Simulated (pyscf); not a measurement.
# Four-centre exchange: HO–Al(OH)–F + hydrogen chloride (HCl) → HO–AlH–OH + F–Cl

Gas phase, singlet surface, charge 0. Bonds broken: Al2–F4, Cl7–H8. Bonds formed: Al2–H8, F4–Cl7. Optimised with ωB97X-D3(BJ)/def2-SVP in PySCF. MP2 and CC: frozen core, UHF for open shells. ΔMP2 is the change of the MP2 total energy from the triple- to the quadruple-zeta basis.

Transition state (Å):

```xyz
8

O      0.9265     0.2311    -0.9113
Al     0.0669    -0.1478     0.4843
O      0.3449     0.4622     2.0243
F     -3.1886    -0.3673    -0.2879
H      0.6926     0.0835    -1.8293
H      0.9549     1.1537     2.2866
Cl    -1.7096    -1.3431     0.2873
H     -0.4249    -2.0199     0.7338
```

One imaginary mode, 166i cm⁻¹; descent along it reached the two sides named, in the forms told below.

```
bond    change  reactant side (Å)  saddle  product side
------  ------  -----------------  ------  ------------
Al2–F4  breaks              1.655     3.4           3.8
Cl7–H8  breaks              1.366   1.519         1.943
Al2–H8   forms              2.238   1.952         1.644
F4–Cl7   forms                3.2   1.863         1.703
```

Electronic energies relative to the separated reactants (kJ/mol):

```
level                             barrier  reaction energy  reverse barrier
--------------------------------  -------  ---------------  ---------------
ωB97X-D3(BJ)/def2-TZVP              408.8           +469.1            -60.3
PBE/def2-TZVP                       347.3           +447.1            -99.8
r²SCAN/def2-TZVP                    372.8           +476.9           -104.1
B3LYP-D3(BJ)/def2-TZVP              391.0           +463.4            -72.4
PBE0-D3(BJ)/def2-TZVP               385.0           +468.7            -83.7
M06-2X/def2-TZVP                    425.5           +479.5            -54.0
ωB97M-D3(BJ)/def2-TZVP              417.9           +469.9            -52.1
HF/def2-TZVP                        527.6           +500.5             27.0
MP2/def2-QZVPP                      423.7           +506.6            -82.9
CCSD/def2-TZVPP                     455.5           +491.1            -35.6
CCSD(T)/def2-TZVPP                  434.3           +485.6            -51.4
CCSD(T)/def2-TZVPP + ΔMP2(QZVPP)    424.4           +485.9            -61.4
```

With CCSD(T)/def2-TZVPP + ΔMP2(QZVPP) energies and thermal terms (ideal gas, 1 atm, RRHO with modes under 100 cm⁻¹ raised to 100, one conformer, R ln 2 for chiral ones without a mode under 150 cm⁻¹), in kJ/mol (ΔH‡ and ΔG‡ belong to the def2-SVP saddle geometry, which lies under the separated products in electronic energy here, so they are no true activation values):

```tsv
T (K)	ΔH‡	ΔG‡	ΔH	ΔG
298	421.8	464.1	+481.6	+480.3
600	421.6	507.1	+481.0	+479.4
900	422.9	549.6	+481.2	+478.5
1200	424.7	591.5	+481.7	+477.6
```

On the reactant side the descent ends in an adduct with a Al–Cl contact (not fully relaxed), 40.9 kJ/mol under the separated species and 449.7 kJ/mol under the saddle at ωB97X-D3(BJ)/def2-TZVP. On the product side the descent ends in an adduct with a Al–Cl contact, 39.8 kJ/mol under the separated species and but 20.5 kJ/mol above the saddle in single points at ωB97X-D3(BJ)/def2-TZVP, so the saddle of the smaller basis is no barrier towards this adduct there. At CCSD the saddle lies under the separated products, which points to a path from their complex (located at ωB97X-D3(BJ) alone), and parting the products costs more than the saddle. At ωB97X-D3(BJ)/def2-TZVP, PBE, r²SCAN, B3LYP-D3(BJ), PBE0-D3(BJ), M06-2X, ωB97M-D3(BJ)/def2-TZVP, MP2, CCSD(T), CCSD(T) this geometry lies under the product side: in single points on another level's saddle the reverse barrier vanishes, and the forward threshold there is about the reaction energy. This is the saddle that the search found; another between the same sides may lie lower. The CCSD(T) − MP2 part came from the unnamed code, without density fitting, on the same reference.
